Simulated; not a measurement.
# One shape, several levels: LiF (SMILES [Li][F])

Aim: a comparison of 6 runs (UHF/STO-3G, HSE06/STO-3G, r2SCAN/STO-3G, UMP2/STO-3G, CCSDT/STO-3G, CCSDTQ/STO-3G) of LiF. 

Program for the calculation: unnamed code.

36 further runs of the same task are left out: 2 that didn't finish, 34 set aside as unsound or not needed.

## (1) The molecule

LiF: 2 atoms, total charge 0, spin state singlet. SMILES: `[Li][F]`. The F2–Li1 distance was set to 1.950 Å, away from the relaxed value.

Bond lengths: Li1–F2 1.950 Å.

## (2) A single-point energy at UHF/STO-3G (run 1)

The input, job.yaml:

```yaml
crystal:
  periodic: [false, false, false]
  atoms:
    - symbol: Li
      position_ang: [-0.996655, 0.327558, -0.517430]
    - symbol: F
      position_ang: [0.664430, -0.218370, 0.344950]
basis:
  gaussian:
    orbitals: STO-3G
hamiltonian:
  xc: hf
accuracy: high
magnetization:
  spin_polarized: true
  initial_magnetization: 0
```

Launch:

```sh
$ dft run job.yaml --threads 1 --pin off --max-ram 3480MiB --events-out events.jsonl --progress --plain --runs-dir runs
```

The program printed:

```text
Warning: RAYON_NUM_THREADS=1 ignored (pool sized by the plan → 1); use --threads N
Functional definition: HF
  name "HF"
  exchange = exact_x
  correlation = 0
149 factors; integrals over basis functions are off by at most 9.7e-8 eV
mean field evaluation 1: about -2862.0398 eV, gradient 1.3e1 eV
mean field evaluation 2: about -2862.0528 eV, gradient 1.4e1 eV
mean field evaluation 4: about -2865.4002 eV, gradient 1.5e0 eV
mean field evaluation 8: about -2865.4530 eV, gradient 7.7e-3 eV
mean field evaluation 16: about -2863.8974 eV, gradient 9.6e0 eV
mean field evaluation 32: about -2866.0743 eV, gradient 2.9e-2 eV
mean field evaluation 64: about -2863.0635 eV, gradient 4.7e0 eV
mean field evaluation 96: about -2864.9762 eV, gradient 1.6e0 eV
mean field evaluation 128: about -2865.8691 eV, gradient 1.3e-1 eV
mean field evaluation 160: about -2864.5026 eV, gradient 5.8e0 eV
mean field evaluation 192: about -2864.2799 eV, gradient 5.7e0 eV
mean field evaluation 224: about -2865.4529 eV, gradient 3.9e-8 eV
mean field -2866.07440352 eV, -105.3262916343 hartree, gradient 1.0e-8 eV, S^2 1.001139; 10 other end points of the search recorded, 0 dependent functions left out
reference -2866.07440352 eV, -105.3262916343 hartree; 6, 6 occupied and 4, 4 virtual orbitals, 149 factors
Total energy: -2866.07440352 eV, -105.3262916343 hartree
```

It took 0.18 s on 1 thread of Arm Neoverse V1, shared host.

## (3) A single-point energy at HSE06/STO-3G (run 2)

The input, molecule.yaml:

```yaml
crystal:
  periodic: [false, false, false]
  atoms:
    - {symbol: Li, position_ang: [-0.996655, 0.327558, -0.517430]}
    - {symbol: F, position_ang: [0.664430, -0.218370, 0.344950]}
basis:
  gaussian:
    orbitals: STO-3G
hamiltonian:
  xc: hse06
accuracy: high
```

Launch:

```sh
$ dft run molecule.yaml --threads 1 --pin off --max-ram 3480MiB --events-out events.jsonl --progress --plain --runs-dir runs
```

The program printed:

```text
Warning: RAYON_NUM_THREADS=1 ignored (pool sized by the plan → 1); use --threads N
Functional definition: HSE06
  name "HSE06"
  parameter a = 0.25
  parameter omega = 0.11/bohr
  exchange = pbe_x - a*pbe_x_sr(omega) + a*exact_x_sr(omega)
  correlation = pbe_c
149 factors; integrals over basis functions are off by at most 9.7e-8 eV
49 factors; integrals over basis functions are off by at most 1.3e-9 eV
mean field evaluation 1: about -2873.2521 eV, gradient 1.8e1 eV
mean field evaluation 2: about -2667.0393 eV, gradient 2.2e2 eV
mean field evaluation 4: about -2873.3078 eV, gradient 2.5e1 eV
mean field evaluation 8: about -2875.2985 eV, gradient 6.1e-1 eV
mean field evaluation 16: about -2875.2999 eV, gradient 4.0e-5 eV
mean field -2875.29994274 eV, -105.6653239475 hartree, gradient 8.8e-9 eV, S^2 0.000000; 0 other end points of the search recorded, 0 dependent functions left out
reference -2875.29994550 eV, -105.6653240489 hartree; 6, 6 occupied and 4, 4 virtual orbitals, 149 factors
Total energy: -2875.29994550 eV, -105.6653240489 hartree
```

Run time: 0.66 s. Hardware: 1 thread of Arm Neoverse V1, shared host.

Runs 3 to 5 aren't shown in full; the table further down has their settings and results.

## (4) A single-point energy at CCSDTQ/STO-3G (run 6)

The input, in.yaml:

```yaml
crystal:
  periodic: [false, false, false]
  atoms:
    - symbol: Li
      position_ang: [-0.996655, 0.327558, -0.517430]
    - symbol: F
      position_ang: [0.664430, -0.218370, 0.344950]
basis:
  gaussian:
    orbitals: STO-3G
correlation:
  method: ccsdtq
  frozen_orbitals: {F: 1, Li: 0}
accuracy: high
scf:
  omitted_lower_state_checks: [cluster_reference, increment]
```

Launch:

```sh
$ dft run in.yaml --threads 1 --pin off --max-ram 3480MiB --events-out events.jsonl --progress --plain --runs-dir runs
```

The program printed, shortened:

```text
Warning: RAYON_NUM_THREADS=1 ignored (pool sized by the plan → 1); use --threads N
[... 2 set-up lines as earlier in the session ...]
[...]
149 factors; integrals over basis functions are off by at most 9.7e-8 eV
[...]
mean field -2865.45294316 eV, -105.3034533874 hartree, gradient 2.3e-8 eV, S^2 0.000000; 0 other end points of the search recorded, 0 dependent functions left out
1 core orbitals not correlated: weight in the atoms' cores, before any rotation towards them, 1.000 or more for the frozen orbitals, at most 0.000 for the correlated occupied ones
reference -2865.45294316 eV, -105.3034533874 hartree; 5, 5 occupied and 4, 4 virtual orbitals, 149 factors
second order -1.69215890 eV of doubles, -0.00000000 eV of singles
cycle   1  -1.03602337 eV  change    6.6e-1 eV  update   3.0e-1
[...]
cycle  45  -2.33102494 eV  change   1.3e-10 eV  update   1.0e-9
Total energy: -2867.78396810 eV, -105.3891169738 hartree
Checks for a lower state left out: cluster_reference, increment
```

Wall time 2.5 s (1 thread of Arm Neoverse V1, shared host); peak memory 0.16 GiB.

## (5) Overview of the runs

```tsv
run	level	frozen core orbitals	energy (Eh)	wall time
1	UHF/STO-3G	–	-105.326292	0.18 s
2	HSE06/STO-3G	–	-105.665324	0.66 s
3	r2SCAN/STO-3G	–	-105.744050	1.3 s
4	UMP2/STO-3G	1	-105.329602	0.22 s
5	CCSDT/STO-3G	1	-105.384814	0.24 s
6	CCSDTQ/STO-3G	1	-105.389117	2.5 s
```

## (6) Summary of results

| quantity | value |
| --- | --- |
| run 6: total energy | -105.38912 Eh |
| run 6: correlation energy (1 core orbital frozen) | -85.7 mEh |
| run 6: T1 diagnostic | 0.059 |

**Reading.** Below the UHF energy at the same shape and in the same basis (STO-3G): UMP2 -3.3 mEh; CCSDT -58.5 mEh; CCSDTQ -62.8 mEh. Some of these start from another determinant than that one, so these aren't their correlation energies. Totals of different functionals can't be ranked against each other. In runs 1, 2, 3, 4, 5, 6 the basis is minimal, so the values are rough. Spin contamination of the reference: run 4 ⟨S²⟩ = 1.00, run 1 ⟨S²⟩ = 1.00. Where it is this large, the reference is a mixture of spin states, and values that rest on it are in doubt. All runs together took 5.1 s, the longest 2.5 s.
